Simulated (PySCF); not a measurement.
Gas-phase reaction: 2 F + C4H6 (cyclic) → 2 CH2CHF

Computed with PySCF (xtb for GFN2) and rigid-rotor harmonic-oscillator thermochemistry at 1 bar. † marks an energy on the PBE0/def2-TZVP geometry and frequencies; other levels use their own. 6-31G* has spherical d functions here. Open shells (unrestricted): F (multiplicity 2, electronic degeneracy 6); the rest are closed-shell singlets. GFN2 has no spin-polarisation term. Spin-orbit splitting is ignored; it lowers the true energy and changes the entropy of F. B3LYP is the form with VWN-RPA correlation. The harmonic model lacks anharmonicity and excited electronic states, which grow with temperature; levels with a mode under 35 cm⁻¹ are left out.

ΔH° and ΔS° at 298 K: B3LYP/6-31G* -613 kJ, -78 J/K; GFN2-xTB -543 kJ, -76 J/K; M06-2X/def2-TZVP† -610 kJ, -78 J/K.

### Question
With the heat capacities included, give log10 K (1 bar) at 500, 600, 1200, 1400, 2500 K from B3LYP/6-31G*, GFN2-xTB, M06-2X/def2-TZVP†.

### Answer
```tsv
T (K)	B3LYP/6-31G*	GFN2-xTB	M06-2X/def2-TZVP†
500	60.0	52.7	59.6
600	49.3	43.3	49.0
1200	22.4	19.5	22.2
1400	18.5	16.1	18.4
2500	8.2	7.0	8.1
```
